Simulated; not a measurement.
bcc Na was calculated with PBEsol (plane waves, PAW).

Numerical settings: plane-wave cutoff 520 eV, 22×22×22 k mesh, Fermi–Dirac smearing of 0.0965 eV, scalar-relativistic PAW data made under PBE.

Computed at the level's own relaxed cell.

Hill averages of the elastic tensor: K = 7.9 GPa, G = 3.0 GPa. Volume 36.298 Å³/atom, mean atomic mass 22.990 u.

Work out the density, the sound velocities of a polycrystal and the elastic Debye temperature at this level.

ρ = 1.66054 × 22.990/36.298 = 1.052 g/cm³. v_l = √[(K + 4G/3)/ρ] = 3.363 km/s and v_t = √(G/ρ) = 1.689 km/s. The mean follows from 3/v_m³ = 1/v_l³ + 2/v_t³: v_m = 1.894 km/s. Θ_D = (ħ/k_B) v_m (6π²/V)^(1/3) = 76.38 K Å s/km × 1.894 × 1.1772 Å⁻¹ = 170 K, counting all atoms of the cell.

The program is a code for electronic structure.
